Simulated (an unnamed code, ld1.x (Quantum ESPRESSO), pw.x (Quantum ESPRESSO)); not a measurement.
## What a changed setting does to a pw.x run (fcc Ra)

Potential: PAW, ld1.x (Quantum ESPRESSO) 7.5, PBEsol; core [Xe] 4f14 5d10, reference 6s2 6p6 6d0 7s1.5 7p0; waves: 6s (bound): rcut 2.35, rcutus 2.75 bohr; 7s (bound): rcut 2.35, rcutus 2.75 bohr; 6p (bound): rcut 1.96, rcutus 2.08 bohr; 7p (bound, empty): rcut 1.96, rcutus 2.08 bohr; 6d (bound, empty): rcut 3.55, rcutus 4.50 bohr; 6d channel at 2.45 Ry: rcut 3.55, rcutus 4.50 bohr; local part: all-electron potential smoothed inside 2.15 bohr (lloc = -1); core correction: Bessel-smoothed model core, default radius (core density twice the valence density); augmentation: GAUSS, radius 2.55 bohr.

The reference run (k-mesh 9³, cutoffs 40/320 Ry, Fermi–Dirac 0.01 Ry, mixing_beta 0.4, conv_thr 1e-9, no spin) gives -0.41 GPa at 68.232 Å³/atom, where all-electron LAPW gives -0.33 GPa. This run, with its own iteration cap, changes mixing_mode to local-TF.

```
&control
  calculation='scf', prefix='x', pseudo_dir='./', outdir='./tmp', tstress=.true., disk_io='none'
/
&system
  ibrav=0, nat=1, ntyp=1, ecutwfc=40, ecutrho=320, nbnd=12,
  occupations='smearing', smearing='fd', degauss=0.01
/
&electrons
  conv_thr=1e-09, mixing_beta=0.4, electron_maxstep=60, mixing_mode='local-TF'
/
ATOMIC_SPECIES
Ra 1.0 Ra.UPF
CELL_PARAMETERS angstrom
  0.00000000 3.24329188 3.24329188
  3.24329188 0.00000000 3.24329188
  3.24329188 3.24329188 0.00000000
ATOMIC_POSITIONS crystal
Ra 0.0000 0.0000 0.0000
K_POINTS automatic
9 9 9 0 0 0
```

```bash
pw.x < Ra.scf.in > Ra.scf.out
```

**Question.** How does the run end?

**Answer.** It converges in 15 iterations; the free energy moves by +0.0 meV/atom and the pressure by +0.00 GPa. The result is that of the reference run.

```
Message from routine setup:
     using ibrav=0 with symmetry is DISCOURAGED, use correct ibrav instead
     lattice parameter (alat)  =       8.6676  a.u.
     unit-cell volume          =     460.4524 (a.u.)^3
     number of electrons       =        10.00
     number of Kohn-Sham states=           12
     kinetic-energy cutoff     =      40.0000  Ry
     charge density cutoff     =     320.0000  Ry
     scf convergence threshold =      1.0E-09
     Exchange-correlation= SLA  PW   PSX  PSC
     number of k points=    35  Fermi-Dirac smearing, width (Ry)=  0.0100
     iteration #  1     ecut=    40.00 Ry     beta= 0.40
     total energy              =    -898.39240737 Ry
     estimated scf accuracy    <       0.12786855 Ry
     iteration #  2     ecut=    40.00 Ry     beta= 0.40
     total energy              =    -898.32201971 Ry
     estimated scf accuracy    <       0.08556172 Ry
     iteration #  3     ecut=    40.00 Ry     beta= 0.40
     total energy              =    -898.34528330 Ry
     estimated scf accuracy    <       0.00356977 Ry
     [... 9 iterations left out ...]
     iteration # 13     ecut=    40.00 Ry     beta= 0.40
     total energy              =    -898.35863622 Ry
     estimated scf accuracy    <          2.5E-09 Ry
     iteration # 14     ecut=    40.00 Ry     beta= 0.40
     total energy              =    -898.35863622 Ry
     estimated scf accuracy    <          1.4E-09 Ry
     iteration # 15     ecut=    40.00 Ry     beta= 0.40
     the Fermi energy is     5.9249 ev
!    total energy              =    -898.35863623 Ry
     estimated scf accuracy    <          3.0E-10 Ry
     smearing contrib. (-TS)   =      -0.00589894 Ry
     convergence has been achieved in  15 iterations
          total   stress  (Ry/bohr**3)                   (kbar)     P=       -4.07
     Message from routine punch:
     Nothing written, as per user request (disk_io='none')
```

The run took about 31 s on one core of a shared host (Neoverse-V1, 64 threads, 503 GiB, load 18).
